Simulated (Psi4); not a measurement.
**C4H6O2 (methyl acrylate) at B3LYP/6-31G(d) (spherical functions)**

Aim: the energy change on altering one bond length of C4H6O2 (methyl acrylate) at B3LYP/6-31G* (spherical functions), from 2 runs. 

The results are computed with Psi4 1.11.

2 further runs of the same task are left out: 2 set aside as unsound or not needed.

### 1 The system as given

C4H6O2 has 12 atoms, charge 0, and is taken as a singlet. SMILES: `C=CC(=O)OC`. The coordinates come from a PBE0-D4/def2-TZVP relaxation. This is one conformer, not always the lowest.

Bond lengths: C1–C2 1.325 Å, C2–C3 1.478 Å, C3–O4 1.203 Å, C3–O5 1.341 Å, O5–C6 1.423 Å, C1–H7 1.084 Å, C1–H8 1.083 Å, C2–H9 1.084 Å, C6–H10 1.091 Å, C6–H11 1.088 Å, C6–H12 1.091 Å. Some angles: C1–C2–C3 120.5°, C2–C3–O4 125.8°, C2–C3–O5 110.7°, O4–C3–O5 123.5°, C3–O5–C6 115.1°, C1–C2–H9 122.5°, C3–C2–H9 117.0°, C2–C1–H7 120.1°, C2–C1–H8 121.6°, O5–C6–H10 110.6°.

### 2 Energy and gradient at B3LYP/6-31G(d) (spherical functions)

The input, c4h6o2.xyz:

```xyz
12
C4H6O2
C     -2.188400     1.173500     0.033200
C     -0.898000     1.068600     0.317400
C     -0.132300    -0.126500    -0.095900
O     -0.573100    -1.071600    -0.696400
O      1.147600    -0.025700     0.290700
C      1.973000    -1.129800    -0.060300
H     -2.692500     0.379400    -0.506600
H     -2.765600     2.041400     0.327700
H     -0.356100     1.838200     0.854600
H      1.998300    -1.261200    -1.143100
H      2.964900    -0.893300     0.318300
H      1.599100    -2.048400     0.394500
```

The input, c4h6o2_ase.py:

```python
import numpy as np
from ase.calculators.psi4 import Psi4
from ase.io import read

mol = read('c4h6o2.xyz')
calc = Psi4(atoms=mol, method='b3lyp', basis='6-31G*', memory='1600MB', num_threads=1, charge=0, multiplicity=1, label='c4h6o2')
calc.psi4.set_options({'puream': True, 'e_convergence': 1e-09, 'd_convergence': 1e-08, 'scf_type': 'pk', 'dft_radial_points': 99, 'dft_spherical_points': 590})
mol.calc = calc

forces = mol.get_forces()
print(f'energy: {mol.get_potential_energy():.6f} eV')
print('forces / eV A^-1')
print(np.round(forces, 5))
```

Launch:

```bash
$ python c4h6o2_ase.py
```

c4h6o2.dat:

```text
[...]
  Running in c1 symmetry.
[...]
  Nuclear repulsion =  228.790797060574903
[...]
  Multiplicity = 1
[...]
  Nalpha       = 23
  Nbeta        = 23
[...]
    Number of basis functions: 96
[...]
   @RKS iter   1:  -306.15154463642682   -3.79765e-01   8.46503e-03 ADIIS/DIIS
[...]
   @RKS iter  13:  -306.46158706113101   -8.52651e-13   4.96819e-09 DIIS
[...]
    Orbital Energies [Eh]
    ---------------------
    Doubly Occupied:
       1A    -19.186747     2A    -19.126862     3A    -10.306417
       4A    -10.230233     5A    -10.196185     6A    -10.195029
       7A     -1.106990     8A     -1.014863     9A     -0.796726
      10A     -0.730592    11A     -0.623889    12A     -0.551980
      13A     -0.516347    14A     -0.483234    15A     -0.477181
      16A     -0.444062    17A     -0.417290    18A     -0.399352
      19A     -0.383829    20A     -0.355597    21A     -0.301298
      22A     -0.282829    23A     -0.272736
[...]
  @RKS Final Energy:  -306.46158706113101
   => Energetics <=
    Nuclear Repulsion Energy =            228.7907970605749028
    One-Electron Energy =                -869.7787841633528387
    Two-Electron Energy =                 367.8207564148482902
    DFT Exchange-Correlation Energy =     -33.2943563732014240
    Empirical Dispersion Energy =           0.0000000000000000
    VV10 Nonlocal Energy =                  0.0000000000000000
    Total Energy =                       -306.4615870611310129
[...]
 Multipole Moments:
 ------------------------------------------------------------------------------------
     Multipole            Electronic (a.u.)      Nuclear  (a.u.)        Total (a.u.)
 ------------------------------------------------------------------------------------
 L = 1.  Multiply by 2.5417464519 to convert [e a0] to [Debye]
 Dipole X            :         -0.7338318            1.0318758            0.2980440
 Dipole Y            :         -0.0052653            0.4183176            0.4130524
 Dipole Z            :         -0.1942512            0.4841016            0.2898504
 Magnitude           :                                                    0.5860510
[...]
  -Total Gradient:
     Atom            X                  Y                   Z
    ------   -----------------  -----------------  -----------------
       1        0.008650166007    -0.000899811858     0.001794356706
       2       -0.006799577749    -0.002344601083    -0.002973856635
       3        0.000648724120    -0.011802824775    -0.005914784567
       4        0.008414080305     0.016853297072     0.010859561518
       5       -0.007548831822    -0.005901282894    -0.004994691145
       6       -0.003608662761     0.003835941227     0.001013007727
       7        0.001362091183     0.000607889536     0.000674679206
       8        0.001716696127    -0.001201781991    -0.000169089910
       9       -0.000901323583    -0.001184973987    -0.000841414915
      10       -0.000325518804     0.000553099078     0.001892109757
      11       -0.001927543115    -0.000351306164    -0.000689792207
      12        0.000327245446     0.001839962888    -0.000646263328
[...]
```

The script printed:

```text
energy: -8339.244547 eV
forces / eV A^-1
[[-0.44481  0.04627 -0.09227]
 [ 0.34965  0.12056  0.15292]
 [-0.03336  0.60693  0.30415]
 [-0.43267 -0.86663 -0.55842]
 [ 0.38818  0.30346  0.25684]
 [ 0.18556 -0.19725 -0.05209]
 [-0.07004 -0.03126 -0.03469]
 [-0.08828  0.0618   0.00869]
 [ 0.04635  0.06093  0.04327]
 [ 0.01674 -0.02844 -0.0973 ]
 [ 0.09912  0.01806  0.03547]
 [-0.01683 -0.09461  0.03323]]
```

Wall time 34 s (1 thread of Intel Xeon Platinum 8488C (Sapphire Rapids), shared host); peak memory 0.91 GiB.

### 3 The distorted shape: the energy at B3LYP/6-31G(d) (spherical functions)

The input, c4h6o2.in:

```
memory 1600 mb

molecule {
  0 1
  C     -4.01051662     2.48551331     0.23297111
  C     -1.57201403     2.28728104     0.77003127
  C     -0.12505074     0.02886935    -0.01099254
  O     -1.08300204    -2.02503052    -1.31600527
  O      2.29360973     0.21935374     0.71957558
  C      3.85338967    -1.86709287     0.05628171
  H     -4.96312756     0.98488179    -0.78710306
  H     -5.10126654     4.12560661     0.78949545
  H     -0.54797144     3.74161426     1.78519214
  H      3.90119974    -2.11540289    -1.98991373
  H      5.72780902    -1.42017265     0.77173202
  H      3.14682108    -3.60299529     0.91572915
  units bohr
  symmetry c1
}

set {
  basis                6-31G*
  puream               true
  e_convergence        1e-09
  d_convergence        1e-08
  scf_type             pk
  dft_radial_points    99
  dft_spherical_points 590
}

e, wfn = energy("b3lyp", return_wfn=True)
oeprop(wfn, "WIBERG_LOWDIN_INDICES", "DIPOLE", "MAYER_INDICES", title="B3LYP")
```

Launch:

```bash
$ psi4 c4h6o2.in c4h6o2.out -n 1
```

c4h6o2.out:

```text
[...]
  Running in c1 symmetry.
[...]
  Nuclear repulsion =  223.570553040875694
[...]
  Multiplicity = 1
[...]
  Nalpha       = 23
  Nbeta        = 23
[...]
    Number of basis functions: 96
[...]
   @RKS iter   1:  -306.10981644036565   -6.05993e-01   8.65602e-03 DIIS/ADIIS
[...]
   @RKS iter  13:  -306.43264147032278   -2.21689e-12   5.87628e-09 DIIS
[...]
    Orbital Energies [Eh]
    ---------------------
    Doubly Occupied:
       1A    -19.207379     2A    -19.123244     3A    -10.322597
       4A    -10.234892     5A    -10.204989     6A    -10.202035
       7A     -1.103154     8A     -0.937781     9A     -0.803098
      10A     -0.738228    11A     -0.630254    12A     -0.559296
      13A     -0.516153    14A     -0.484267    15A     -0.483918
      16A     -0.433985    17A     -0.420204    18A     -0.382150
      19A     -0.381592    20A     -0.351815    21A     -0.300324
      22A     -0.270613    23A     -0.254929
[...]
  @RKS Final Energy:  -306.43264147032278
   => Energetics <=
    Nuclear Repulsion Energy =            223.5705530408756943
    One-Electron Energy =                -859.4576298026596533
    Two-Electron Energy =                 362.6445600327944021
    DFT Exchange-Correlation Energy =     -33.1901247413332143
    Empirical Dispersion Energy =           0.0000000000000000
    VV10 Nonlocal Energy =                  0.0000000000000000
    Total Energy =                       -306.4326414703227783
[...]
 Multipole Moments:
 ------------------------------------------------------------------------------------
     Multipole            Electronic (a.u.)      Nuclear  (a.u.)        Total (a.u.)
 ------------------------------------------------------------------------------------
 L = 1.  Multiply by 2.5417464519 to convert [e a0] to [Debye]
 Dipole X            :         -0.6873682            1.1008240            0.4134558
 Dipole Y            :          0.0827208            0.5661456            0.6488664
 Dipole Z            :         -0.1369173            0.5780293            0.4411120
 Magnitude           :                                                    0.8868783
[...]
```

Run time: 26 s. Hardware: 1 thread of Intel Xeon Platinum 8488C (Sapphire Rapids), shared host; peak memory 0.89 GiB.

### 4 Results

At B3LYP/6-31G* (spherical functions):

| quantity | value |
| --- | --- |
| first shape: total energy | -306.46159 Eh |
| first shape: dipole moment | 1.49 D |
| first shape: HOMO energy | -7.42 eV |
| first shape: LUMO energy | -1.11 eV |
| first shape: HOMO–LUMO gap | 6.31 eV |
| first shape: largest force on an atom | 1.118 eV/Å |
| distorted shape: total energy | -306.43264 Eh |
| distorted shape: dipole moment | 2.25 D |
| distorted shape: HOMO energy | -6.94 eV |
| distorted shape: LUMO energy | -1.63 eV |
| distorted shape: HOMO–LUMO gap | 5.30 eV |
| energy change with the C3–O4 bond stretched from 1.203 to 1.384 Å | 0.788 eV |

**Reading.** With the C3–O4 bond stretched from 1.203 to 1.384 Å the energy rises by 0.79 eV (76.0 kJ/mol). The first shape isn't relaxed at this level, so the change isn't measured from a minimum. The largest force (first shape) is 1.12 eV/Å: the shape isn't a stationary point for this species at this level.
